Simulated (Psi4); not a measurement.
# C2H5N (aziridine): PBE0/def2-SVPD

Aim: the vertical singlet–triplet gap of C2H5N (aziridine) at PBE0/def2-SVPD, from 2 runs. 

The results are computed with Psi4 1.11.

1 further run of the same task is left out (set aside as unsound or not needed). Runs told in other sessions of the task aren't counted.

## 1. The molecule

C2H5N has 8 atoms, charge 0, and is taken as a singlet. SMILES: `C1CN1`. The coordinates come from a PBE0-D4/def2-TZVP relaxation.

Bond lengths: C1–C2 1.474 Å, C1–N3 1.458 Å, C2–N3 1.458 Å, C1–H4 1.085 Å, C1–H5 1.084 Å, C2–H6 1.084 Å, C2–H7 1.085 Å, N3–H8 1.013 Å. Some angles: C1–C2–N3 59.6°, C2–C1–N3 59.6°, C1–N3–C2 60.7°, C1–C2–H6 119.8°, C1–C2–H7 117.8°, N3–C2–H6 114.9°, N3–C2–H7 118.8°, C2–C1–H4 117.8°, C2–C1–H5 119.8°, N3–C1–H4 118.8°.

## 2. Energy and forces at PBE0/def2-SVPD

Input file calc.in:

```
memory 2200 mb

molecule molecule1 {
  0 1
  C     -0.441950     0.372860    -0.526630
  C      0.701820     0.041300     0.342680
  N     -0.646410    -0.379240     0.705850
  H     -0.523890    -0.146250    -1.476300
  H     -0.850360     1.377350    -0.521460
  H      1.130680     0.803020     0.984310
  H      1.406100    -0.705720    -0.009460
  H     -0.775990    -1.363310     0.501020
  symmetry c1
  no_reorient
  no_com
}

set globals {
  basis def2-SVPD
  reference rks
  puream true
  e_convergence 1e-09
  d_convergence 1e-08
  scf_type pk
  dft_radial_points 99
  dft_spherical_points 590
}

result, w = gradient('pbe0', return_wfn=True)
oeprop(w, 'WIBERG_LOWDIN_INDICES', 'DIPOLE', 'MULLIKEN_CHARGES', title='PBE0')
print_variables()
```

Launch:

```
$ psi4 -n 1 calc.in calc.out
```

calc.out:

```text
[...]
  Running in c1 symmetry.
[...]
  Nuclear repulsion =   76.577779518895539
[...]
  Multiplicity = 1
[...]
  Nalpha       = 12
  Nbeta        = 12
[...]
    Number of basis functions: 100
[...]
   @RKS iter   1:  -133.47472981074799   -6.20746e-02   6.16053e-03 DIIS/ADIIS
[...]
   @RKS iter  10:  -133.67540678161680   -1.56319e-12   2.46186e-09 DIIS
[...]
    Orbital Energies [Eh]
    ---------------------
    Doubly Occupied:
       1A    -14.391671     2A    -10.261268     3A    -10.260976
       4A     -0.983997     5A     -0.672840     6A     -0.629627
       7A     -0.540283     8A     -0.487273     9A     -0.386699
      10A     -0.364381    11A     -0.350974    12A     -0.266371
[...]
  @RKS Final Energy:  -133.67540678161680
   => Energetics <=
    Nuclear Repulsion Energy =             76.5777795188955395
    One-Electron Energy =                -330.7696241811854634
    Two-Electron Energy =                 135.2799686207198420
    DFT Exchange-Correlation Energy =     -14.7635307400467166
    Empirical Dispersion Energy =           0.0000000000000000
    VV10 Nonlocal Energy =                  0.0000000000000000
    Total Energy =                       -133.6754067816168003
[...]
  -Total Gradient:
     Atom            X                  Y                   Z
    ------   -----------------  -----------------  -----------------
       1       -0.000356818345     0.001519554588    -0.004907776342
       2        0.005095568541    -0.000055051340    -0.000766935290
       3       -0.003070294523    -0.001727125195     0.003383015214
       4        0.000704946033     0.002831602934     0.004862288117
       5        0.002135367089    -0.005235645488     0.000116703070
       6       -0.002371446506    -0.003932375862    -0.003299056674
       7       -0.003607833365     0.004082996508     0.001584274952
       8        0.001470547398     0.002518725402    -0.000971537925
[...]
 Multipole Moments:
 ------------------------------------------------------------------------------------
     Multipole            Electronic (a.u.)      Nuclear  (a.u.)        Total (a.u.)
 ------------------------------------------------------------------------------------
 L = 1.  Multiply by 2.5417464519 to convert [e a0] to [Debye]
 Dipole X            :          5.1973075           -4.8738115            0.3234959
 Dipole Y            :          0.1393661           -0.3866947           -0.2473286
 Dipole Z            :         -6.7850842            6.2651224           -0.5199618
 Magnitude           :                                                    0.6604402
[...]
  Mulliken Charges: (a.u.)
   Center  Symbol    Alpha    Beta     Spin     Total
       1     C     2.73478  2.73478  0.00000  0.53043
       2     C     2.73479  2.73479  0.00000  0.53042
       3     N     3.72727  3.72727  0.00000 -0.45455
       4     H     0.55872  0.55872  0.00000 -0.11744
       5     H     0.59217  0.59217  0.00000 -0.18434
       6     H     0.59217  0.59217  0.00000 -0.18433
       7     H     0.55874  0.55874  0.00000 -0.11748
       8     H     0.50136  0.50136  0.00000 -0.00272
   Total alpha = 12.00000, Total beta = 12.00000, Total charge = -0.00000
[...]
```

Run time: 26 s. Hardware: 1 thread of Intel Xeon Platinum 8488C (Sapphire Rapids), shared host; peak memory 1 GiB.

## 3. The triplet, same level

Input file c2h5n.json:

```json
{
 "schema_name": "qcschema_input",
 "schema_version": 1,
 "molecule": {
  "schema_name": "qcschema_molecule",
  "schema_version": 2,
  "symbols": ["C", "C", "N", "H", "H", "H", "H", "H"],
  "geometry": [-0.83516446, 0.70460328, -0.99518647, 1.32624759, 0.07804569, 0.64757135, -1.22153786, -0.71665974, 1.33386319, -0.99000862, -0.27637245, -2.78980268, -1.60694751, 2.60281428, -0.98541658, 2.13667553, 1.51748787, 1.86007632, 2.6571439, -1.33361752, -0.01787681, -1.46640858, -2.57628252, 0.94679058],
  "molecular_charge": 0,
  "molecular_multiplicity": 3,
  "fix_symmetry": "c1",
  "fix_com": true,
  "fix_orientation": true
 },
 "driver": "gradient",
 "model": {
  "method": "pbe0",
  "basis": "def2-SVPD"
 },
 "keywords": {
  "reference": "uks",
  "puream": true,
  "e_convergence": 1e-09,
  "d_convergence": 1e-08,
  "scf_type": "pk",
  "dft_radial_points": 99,
  "dft_spherical_points": 590,
  "maxiter": 100,
  "scf_properties": ["DIPOLE", "WIBERG_LOWDIN_INDICES", "QUADRUPOLE"]
 }
}
```

Launch:

```
$ psi4 --qcschema c2h5n.json -n 1 --memory 2200MB
```

stdout (excerpt; [...] marks lines left out):

```text
[...]
  Running in c1 symmetry.
[...]
  Nuclear repulsion =   76.577779533024312
[...]
  Multiplicity = 3
[...]
  Nalpha       = 13
  Nbeta        = 11
[...]
    Number of basis functions: 100
[...]
   @UKS iter   1:  -133.14123637860044    2.71419e-01   6.61039e-03 DIIS/ADIIS
[...]
   @UKS iter  15:  -133.43384614393671   -1.22498e-11   6.10635e-09 DIIS
[...]
   @S^2 Observed:                2.003918493E+00
[...]
    Orbital Energies [Eh]
    ---------------------
    Alpha Occupied:
       1A    -14.544933     2A    -10.330493     3A    -10.330190
       4A     -1.090123     5A     -0.765948     6A     -0.697668
       7A     -0.620877     8A     -0.579678     9A     -0.466377
      10A     -0.442532    11A     -0.441086    12A     -0.404031
      13A     -0.053702
    Alpha Virtual:
      14A      0.018927    15A      0.027666    16A      0.044895
      17A      0.049794    18A      0.093501    19A      0.119756
      20A      0.121187    21A      0.156395    22A      0.160394
      23A      0.167016    24A      0.174511    25A      0.194992
[...]
  @UKS Final Energy:  -133.43384614393671
   => Energetics <=
    Nuclear Repulsion Energy =             76.5777795330243123
    One-Electron Energy =                -328.7029739630100948
    Two-Electron Energy =                 133.3475639941684960
    DFT Exchange-Correlation Energy =     -14.6562157081194329
    Empirical Dispersion Energy =           0.0000000000000000
    VV10 Nonlocal Energy =                  0.0000000000000000
    Total Energy =                       -133.4338461439367052
  UHF NO Occupations:
  HONO-2 :   11  A 1.9990511
  HONO-1 :   12  A 1.0000000
[...]
 Multipole Moments:
[...]
  -Total Gradient:
     Atom            X                  Y                   Z
    ------   -----------------  -----------------  -----------------
       1        0.018205148499    -0.026153678302    -0.023643329228
       2        0.008798161309    -0.023419954092    -0.030793891198
       3       -0.054488127068    -0.045219574271     0.054448560507
       4        0.011858170149     0.021061677496     0.006978900002
       5       -0.004889780772    -0.009824286038    -0.002401572746
       6       -0.000237425119    -0.011176390095     0.001141231033
       7       -0.001454221871     0.024921905862    -0.003137452512
       8        0.022208404685     0.069813947267    -0.002591488183
[...]
```

The result, in JSON:

```text
{
 "driver": "gradient",
 "model": {
  "method": "pbe0",
  "basis": "def2-SVPD"
 },
 "success": true,
 "return_result": [0.0182051484989611, -0.026153678302077932, -0.02364332922756278, 0.008798161309295463, -0.023419954092196993, -0.030793891198352512, -0.05448812706782118, -0.04521957427138351, 0.05444856050695093, 0.011858170148572662, 0.02106167749600657, 0.006978900001790522, -0.004889780771937927, -0.00982428603794111, -0.0024015727461108097, -0.0002374251194444399, -0.011176390095485267, 0.0011412310333896725, -0.0014542218712418342, 0.024921905861739035, -0.003137452511717223, 0.022208404684605595, 0.06981394726675583, -0.0025914881832647466],
 "properties": {
  "calcinfo_nbasis": 100,
  "calcinfo_nmo": 100,
  "calcinfo_nalpha": 13,
  "calcinfo_nbeta": 11,
  "calcinfo_natom": 8,
  "nuclear_repulsion_energy": 76.57777953302431,
  "return_energy": -133.4338461439367,
  "return_gradient": [0.0182051484989611, -0.026153678302077932, -0.02364332922756278, 0.008798161309295463, -0.023419954092196993, -0.030793891198352512, -0.05448812706782118, -0.04521957427138351, 0.05444856050695093, 0.011858170148572662, 0.02106167749600657, 0.006978900001790522, -0.004889780771937927, -0.00982428603794111, -0.0024015727461108097, -0.0002374251194444399, -0.011176390095485267, 0.0011412310333896725, -0.0014542218712418342, 0.024921905861739035, -0.003137452511717223, 0.022208404684605595, 0.06981394726675583, -0.0025914881832647466],
  "scf_one_electron_energy": -328.7029739630101,
  "scf_two_electron_energy": 133.3475639941685,
  "scf_xc_energy": -14.656215708119433,
  "scf_dipole_moment": [0.1992987764087033, 1.3485913443094573, 0.2521513209576449],
  "scf_total_energy": -133.4338461439367,
  "scf_total_gradient": [0.0182051484989611, -0.026153678302077932, -0.02364332922756278, 0.008798161309295463, -0.023419954092196993, -0.030793891198352512, -0.05448812706782118, -0.04521957427138351, 0.05444856050695093, 0.011858170148572662, 0.02106167749600657, 0.006978900001790522, -0.004889780771937927, -0.00982428603794111, -0.0024015727461108097, -0.0002374251194444399, -0.011176390095485267, 0.0011412310333896725, -0.0014542218712418342, 0.024921905861739035, -0.003137452511717223, 0.022208404684605595, 0.06981394726675583, -0.0025914881832647466],
  "scf_iterations": 15
 }
}
```

Wall time 44 s (1 thread of Intel Xeon Platinum 8488C (Sapphire Rapids), shared host); peak memory 1.1 GiB.

## 4. Outcome

At PBE0/def2-SVPD:

| quantity | value |
| --- | --- |
| singlet: total energy | -133.67541 Eh |
| singlet: dipole moment | 1.68 D |
| singlet: HOMO energy | -7.25 eV |
| singlet: LUMO energy | 0.92 eV |
| singlet: HOMO–LUMO gap | 8.17 eV |
| singlet: largest force on an atom | 0.292 eV/Å |
| triplet: total energy | -133.43385 Eh |
| triplet: dipole moment | 3.52 D |
| triplet: HOMO energy (highest over α and β) | -1.46 eV |
| triplet: ⟨S²⟩ | 2.004 |
| triplet: largest force on an atom | 4.593 eV/Å |
| vertical energy of the triplet above the singlet | 6.573 eV |

What this shows: At this shape the triplet lies 6.57 eV (634 kJ/mol) above the singlet. The largest force (singlet) is 0.29 eV/Å: the shape isn't a stationary point for this species at this level.
